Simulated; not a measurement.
Pulling on the C1–N2 bond in CHN (SMILES C#N) (multiplicity 1 held, fragments rigid). Energies count from the point at 1.146 Å.
Geometry at that point (charge 0, multiplicity 1):
```xyz
3

C      0.00000     0.00000    -0.49688
N      0.00000     0.00000     0.64928
H      0.00000     0.00000    -1.56363
```

U- levels take the lowest unrestricted solution at each point, which mixes spins at long bonds. Active spaces are followed from a long bond inwards. Levels need not reach the same state.

Frozen-core correlation.

Run with Gaussian orbitals.

Problem. What energy at R = 3.668 Å does FIC-MRCISD+Q on CASSCF(6,6)/cc-pVDZ give?

Solution. 9.53 eV

Problem. What energy at R = 3.668 Å does U-MP2/cc-pVDZ give?

Solution. 9.87 eV

Doubts at one or more of the structures used: a spin-contaminated determinant (U-MP2/cc-pVDZ).
